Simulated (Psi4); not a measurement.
# [NO2]− (nitrite) at SCAN/6-311+G(d,p) (sweep point 5)

What is the vertical ionisation energy of [NO2]− (nitrite) at SCAN/6-311+G** (sweep point 5)? 

The results are computed with Psi4 1.11.

4 further runs of the same task are left out: 4 set aside as unsound or not needed.

## 1. The system as given

The species is [NO2]− (3 atoms), meant as a singlet with charge -1. As SMILES, `O=N[O-]`. Geometry: relaxed at PBE0-D4/def2-TZVPD.

Bond lengths: O1–N2 1.245 Å, N2–O3 1.245 Å. Angles: O1–N2–O3 116.8°.

## 2. A single-point energy at SCAN/6-311+G(d,p) (sweep point 5)

The input, input.inp:

```
memory 1600 MB

molecule {
  -1 1
  O      0.322840     0.992650     0.287620
  N      0.325750    -0.245400     0.151990
  O     -0.648590    -0.747260    -0.439610
  symmetry c1
}

set globals {
  basis 6-311+G**
  puream true
  scf_type pk
  dft_radial_points 75
  dft_spherical_points 302
}

result, w = energy("scan", return_wfn=True)
```

On the command line:

```console
$ psi4 -i input.inp -o input.out -n 1
```

input.out:

```text
[...]
  Running in c1 symmetry.
[...]
  Nuclear repulsion =   63.552463700874910
[...]
  Multiplicity = 1
[...]
  Nalpha       = 12
  Nbeta        = 12
[...]
    Number of basis functions: 66
[...]
   @RKS iter   1:  -204.93747133913902   -2.61117e-01   1.08266e-02 DIIS/ADIIS
[...]
   @RKS iter   9:  -205.14670903930892   -1.28757e-07   2.60404e-07 DIIS
[...]
    Orbital Energies [Eh]
    ---------------------
    Doubly Occupied:
       1A    -18.724062     2A    -18.724056     3A    -14.044800
       4A     -0.894915     5A     -0.725158     6A     -0.332992
       7A     -0.208674     8A     -0.200053     9A     -0.187006
      10A     -0.032926    11A      0.001308    12A      0.042713
[...]
  @RKS Final Energy:  -205.14670903930892
   => Energetics <=
    Nuclear Repulsion Energy =             63.5524637008749096
    One-Electron Energy =                -413.6901090974158137
    Two-Electron Energy =                 169.1459151792615216
    DFT Exchange-Correlation Energy =     -24.1549788220295483
    Empirical Dispersion Energy =           0.0000000000000000
    VV10 Nonlocal Energy =                  0.0000000000000000
    Total Energy =                       -205.1467090393089165
[...]
 Multipole Moments:
 ------------------------------------------------------------------------------------
     Multipole            Electronic (a.u.)      Nuclear  (a.u.)        Total (a.u.)
 ------------------------------------------------------------------------------------
 L = 1.  Multiply by 2.5417464519 to convert [e a0] to [Debye]
 Dipole X            :          0.1010751           -0.0026610            0.0984141
 Dipole Y            :         -0.0694515            0.0018292           -0.0676224
 Dipole Z            :         -0.0000000           -0.0000000           -0.0000000
 Magnitude           :                                                    0.1194074
[...]
```

It took 7.2 s on 1 thread of Intel Xeon at 2.70GHz, shared host; peak memory 0.52 GiB.

## 3. Doublet neutral NO2

The input, job.dat:

```
memory 1600 MB

molecule mol {
  0 2
  O      0.322840     0.992650     0.287620
  N      0.325750    -0.245400     0.151990
  O     -0.648590    -0.747260    -0.439610
  units angstrom
  symmetry c1
}

set globals {
  basis                6-311+G**
  reference            uks
  puream               true
  scf_type             pk
  dft_radial_points    75
  dft_spherical_points 302
  maxiter              100
}

energy_value, wavefunction = energy('scan', return_wfn=True)
print_variables()
```

On the command line:

```console
$ psi4 -i job.dat -o job.out -n 1
```

job.out:

```text
[...]
  Running in c1 symmetry.
[...]
  Nuclear repulsion =   63.552463700874910
[...]
  Multiplicity = 2
[...]
  Nalpha       = 12
  Nbeta        = 11
[...]
    Number of basis functions: 66
[...]
   @UKS iter   1:  -204.97107144288546   -2.94717e-01   7.47190e-03 ADIIS/DIIS
[...]
   @UKS iter  10:  -205.05283804730561   -2.99892e-08   9.22876e-07 DIIS
[...]
   @S^2 Observed:                7.559876025E-01
[...]
    Orbital Energies [Eh]
    ---------------------
    Alpha Occupied:
       1A    -19.073201     2A    -19.073196     3A    -14.401219
       4A     -1.235510     5A     -1.069104     6A     -0.668239
       7A     -0.539059     8A     -0.528970     9A     -0.522676
      10A     -0.352536    11A     -0.334281    12A     -0.313874
    Alpha Virtual:
      13A     -0.160429    14A      0.058388    15A      0.095185
      16A      0.110496    17A      0.112259    18A      0.166213
      19A      0.196949    20A      0.212841    21A      0.219488
      22A      0.236499    23A      0.250068    24A      0.254109
      25A      0.300057    26A      0.320683    27A      0.372932
[...]
  @UKS Final Energy:  -205.05283804730561
   => Energetics <=
    Nuclear Repulsion Energy =             63.5524637008749096
    One-Electron Energy =                -406.0736356346736216
    Two-Electron Energy =                 161.2856121893821637
    DFT Exchange-Correlation Energy =     -23.8172783028890649
    Empirical Dispersion Energy =           0.0000000000000000
    VV10 Nonlocal Energy =                  0.0000000000000000
    Total Energy =                       -205.0528380473056131
[...]
 Multipole Moments:
 ------------------------------------------------------------------------------------
     Multipole            Electronic (a.u.)      Nuclear  (a.u.)        Total (a.u.)
 ------------------------------------------------------------------------------------
 L = 1.  Multiply by 2.5417464519 to convert [e a0] to [Debye]
 Dipole X            :          0.1600509           -0.0026610            0.1573899
 Dipole Y            :         -0.1100048            0.0018292           -0.1081756
 Dipole Z            :          0.0000000           -0.0000000            0.0000000
 Magnitude           :                                                    0.1909805
[...]
```

Wall time 7.8 s (1 thread of Intel Xeon at 2.70GHz, shared host); peak memory 0.52 GiB.

## 4. Results

Level: SCAN/6-311+G** (sweep point 5).

| quantity | value |
| --- | --- |
| singlet [NO2]−: total energy | -205.14671 Eh |
| singlet [NO2]−: HOMO energy | 1.16 eV |
| singlet [NO2]−: LUMO energy | 4.48 eV |
| singlet [NO2]−: HOMO–LUMO gap (to an unbound level, set by the basis) | 3.32 eV |
| doublet neutral NO2: total energy | -205.05284 Eh |
| doublet neutral NO2: dipole moment | 0.49 D |
| doublet neutral NO2: HOMO energy (highest over α and β) | -8.10 eV |
| doublet neutral NO2: LUMO energy (lowest over α and β) | -6.41 eV |
| doublet neutral NO2: ⟨S²⟩ | 0.756 |
| vertical detachment energy (to the doublet neutral) | 2.554 eV |

**Reading.** Removing an electron at fixed nuclei costs 2.55 eV (246 kJ/mol). The HOMO (singlet [NO2]−) lies at positive energy, 1.16 eV, as semi-local functionals often give for anions; only total energies tell whether the electron is bound.
